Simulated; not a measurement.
Job for the program: R-B3LYP/def2-TZVPPD on C2H2 (SMILES C#C). Files ending in .json are basis or fitting sets from the Basis Set Exchange.

Input:
```yaml
crystal:
  periodic: [false, false, false]
  atoms:
    - {symbol: C, position_ang: [0.02740433, -0.06384661, -1.16162393]}
    - {symbol: C, position_ang: [-0.01756274, 0.00859907, 0.03286184]}
    - {symbol: H, position_ang: [0.06687761, -0.12775417, -2.22156615]}
    - {symbol: H, position_ang: [-0.05588855, 0.07136604, 1.09553516]}
basis:
  gaussian:
    orbitals: def2-TZVPPD.json
hamiltonian:
  xc: {name: B3LYP}
scf: {lower_state_search: off}
```

The head of its log:

```
WARN dft: RAYON_NUM_THREADS=1 ignored (pool sized by the plan → 1); use --threads N
Functional definition: B3LYP
these checks for a lower state are left out or cut short: stability, starts, cluster_reference, orbital_swaps, neighbouring_geometries, increment
integrals: 0.01 GiB planned
466 factors; their error is unknown
mean field: 0.23 GiB planned
mean field evaluation 1: about -2100.4824 eV, gradient 4.4e1 eV
mean field evaluation 2: about -2099.3001 eV, gradient 4.8e1 eV
```

**Question.** Give the final energy of this run.

**Answer.** -77.3658 hartree.
